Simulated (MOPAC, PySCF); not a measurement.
C4H8, SMILES `C=CCC` (C–C–C–C torsion 120°), neutral singlet in the gas phase. 

Cartesian coordinates (Å):
SMILES: C=CCC
```xyz
12

C     -1.9469    -0.0536    -0.4161
C     -0.8451    -0.4229     0.2129
C      0.5355    -0.3618    -0.3565
C      1.4652     0.5294     0.4618
H     -2.9188    -0.1153     0.0552
H     -1.9171     0.3242    -1.4316
H     -0.9198    -0.7926     1.2327
H      0.9524    -1.3731    -0.3906
H      0.4882    -0.0075    -1.3883
H      1.5340     0.1814     1.4940
H      1.1000     1.5567     0.4822
H      2.4724     0.5350     0.0443
```
Charge 0, spin multiplicity 1.

All levels are single points at this geometry (CAM-B3LYP-D3(BJ)/def2-TZVP); Pople sets use spherical d functions. Orbital energies aren't observables, and empty levels follow the basis.

HF/6-31G* in PySCF gives HOMO (eV) = -9.68.

### Question
Estimate the HOMO (eV) from each of these levels: CAM-B3LYP-D3(BJ)/def2-TZVP in PySCF; PBE-D3(BJ)/def2-TZVP in PySCF; TPSSh-D3(BJ)/def2-TZVP in PySCF; B3LYP/3-21G in PySCF; B3LYP/6-311+G** in PySCF; B3LYP/6-31G* in PySCF; BP86/6-31G* in PySCF; SVWN5/6-31G* in PySCF; HF/3-21G in PySCF; HF/STO-3G in PySCF; PM3 in MOPAC; PM7 in MOPAC.

### Answer

```tsv
level	HOMO (eV)
CAM-B3LYP-D3(BJ)/def2-TZVP in PySCF	-8.74
PBE-D3(BJ)/def2-TZVP in PySCF	-6.27
TPSSh-D3(BJ)/def2-TZVP in PySCF	-6.72
B3LYP/3-21G in PySCF	-6.91
B3LYP/6-311+G** in PySCF	-7.18
B3LYP/6-31G* in PySCF	-6.83
BP86/6-31G* in PySCF	-6.00
SVWN5/6-31G* in PySCF	-6.04
HF/3-21G in PySCF	-9.76
HF/STO-3G in PySCF	-8.41
PM3 in MOPAC	-10.24
PM7 in MOPAC	-10.22
```
